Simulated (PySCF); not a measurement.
An unknown is described by computed data only.

Formula: C5H5N.

- UV, strongest line: among the 10 lowest singlet transitions: S3 at 5.48 eV (226 nm, f = 0.270) [TDDFT CAM-B3LYP/def2-SVPD]
- NMR, other nuclei: isotropic shieldings of nuclei other than C and H, by class: -99 (1 N) ppm [GIAO B3LYP/pcSseg-2]
- 13C NMR: chemical shifts (computed TMS as zero) by class: 177.0 (1 C), 142.4 (1 C), 142.4 (1 C), 92.3 (1 C), 81.8 (1 C) ppm [GIAO B3LYP/pcSseg-2]
- UV, first state: lowest singlet excitation: 4.77 eV (260 nm, f = 0.003) [TDDFT CAM-B3LYP/def2-SVPD]
- Rotational structure: rotational constants A, B, C: 4.775, 3.608, 2.055 GHz [PBE0-D3(BJ)/def2-SVP]
- Valence photoelectron: vertical ionisation energy: 9.63 eV [ΔSCF CAM-B3LYP/def2-SVPD]
- Polarisability: 68.5 au [CAM-B3LYP/def2-SVPD]

Electronic properties: PySCF, gas phase, density fitting. Levels stand in brackets. Geometry: PBE0-D3(BJ)/def2-SVP, one conformer, isolated molecule. Each NMR value is the plain mean over a class of atoms that symmetry, rotation or inversion makes alike.

Task: What is the compound? Reason from the data.

Result: Numbering: `[H]/[N:6]=[CH:5]\[C:3]([C:2]#[CH:1])=[CH2:4]`. Its formula, C5H5N, gives 4 degrees of unsaturation: 0 rings and 4 π bonds in the structure found. 5 carbons fall into 5 classes; from least to most shielded: imine carbon [C5] (177.0 ppm), terminal =CH2 carbon [C4] (142.4 ppm), fully substituted alkene carbon [C3] (142.4 ppm), terminal alkyne carbon [C1] (92.3 ppm), alkyne carbon [C2] (81.8 ppm). The other shieldings belong to: -99 ppm, imine nitrogen [N6]. S1 is mainly HOMO−1→LUMO (weight 0.83); the largest Löwdin shares of the orbital it empties are 0.62 on the imine nitrogen, 0.15 on the imine carbon, 0.08 on the N–H hydrogen and 0.07 on the fully substituted alkene carbon, of the orbital it fills 0.31 on the terminal =CH2 carbon, 0.19 on the fully substituted alkene carbon, 0.14 on the imine nitrogen and 0.09 on the imine carbon. The first electron is taken from the HOMO, whose largest Löwdin shares are 0.25 on the terminal =CH2 carbon, 0.20 on the terminal alkyne carbon, 0.19 on the fully substituted alkene carbon and 0.17 on the alkyne carbon. The optimised geometry has point group Cs and is an asymmetric top. Structure: `[H]/N=C\C(=C)C#C`. Computed isomers that give other values at the same levels: `N#C[C@]12C[C@H]1C2` (lowest singlet excitation: 6.49 eV (191 nm, f = 0.001)); `C#CC#CCN` (lowest singlet excitation: 4.59 eV (270 nm, f = 0.000)); `[H]/N=C/C=C\C#C` (lowest singlet excitation: 4.45 eV (279 nm, f = 0.001)). The assignments are read from this structure; whether some other isomer fits the data as well wasn't checked.

Shape of the structure used: `[H]/[N:6]=[CH:5]\[C:3]([C:2]#[CH:1])=[CH2:4]`: C2–C3–C5–N6 0°.

Wall-clock times with 11 atoms in the input: PBE0-D3(BJ)/def2-SVP geometry optimisation, 29 s; B3LYP/pcSseg-2 NMR shielding, 50 s; TDDFT CAM-B3LYP/def2-SVPD (4 runs), 34 s to 3 min each. They ran on one thread (processor not recorded). This isn't a like-for-like benchmark.
